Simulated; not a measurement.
A nudged elastic band was laid between two geometries of AlFH2 + H2 (6 atoms, charge 0, multiplicity 1).

Level of theory: RKS PBE0-D4/def2-SVP.

```yaml
movable_images: 5
climbing_image: yes
spring: 5.0 eV/Å²
optimiser: quadratic models (default)
start_path: through a guess of the saddle point
force_threshold: 0.03 eV/Å
iteration_limit: 60
end_points: relaxed
```

Initial state:

```xyz
6
Properties=species:S:1:pos:R:3
Al 0.004 0.127 0.122
F -0.003 0.627 1.721
H 1.408 0.043 -0.601
H -1.399 -0.031 -0.589
H 0.068 -2.088 0.628
H 0.059 -1.760 1.320
```

Final state:

```xyz
6
Properties=species:S:1:pos:R:3
Al 0.018 -0.391 -0.179
F 0.015 -0.089 1.862
H 1.395 0.215 -0.680
H -1.394 0.140 -0.667
H 0.060 -1.909 0.442
H 0.042 -1.049 1.824
```

What changes between the two ends?

Bonds broken: H5–H6. Bonds formed: Al1–H5, F2–H6. AlFH2 + H2 becomes AlFH4.

Give the energies along the band, and the barrier.

The run converged. The highest image is number 5 of 0 to 6, 1.20 eV above the first end and 0.01 eV above the last; the last end lies 1.19 eV above the first. A vibrational analysis at the climbing image gives one clearly imaginary mode, 352i cm⁻¹: a first-order saddle point. The orbitals stay closed-shell, which can raise the energy where a bond breaks towards radicals; this wasn't checked here.

```
image  path coordinate (Å)  energy (eV)  H5–H6 (Å)  Al1–H5 (Å)  F2–H6 (Å)
    0                 0.00         0.00       0.77        2.27       2.42
    1                 0.26         0.03       0.77        2.21       2.11
    2                 0.52         0.17       0.78        2.07       1.80
    3                 0.78         0.54       0.84        1.90       1.52
    4                 1.04         1.06       1.01        1.77       1.24
    5                 1.30         1.20       1.29        1.69       1.03
    6                 1.58         1.19       1.63        1.64       0.96
```

What is the geometry of the highest image?


```xyz
6
Properties=species:S:1:pos:R:3
Al 0.016 -0.324 -0.119
F 0.021 -0.089 1.851
H 1.408 0.175 -0.679
H -1.406 0.102 -0.666
H 0.061 -1.856 0.588
H 0.037 -1.092 1.626
```

What are the harmonic wavenumbers there?

352i, 428, 479, 620, 753, 881, 1072, 1174, 1657, 1964, 1976, 2461 cm⁻¹.

The run took 27 s on 1 thread of Intel(R) Xeon(R) Platinum 8488C (Sapphire Rapids), with other jobs on the host, peak memory 0.12 GiB.
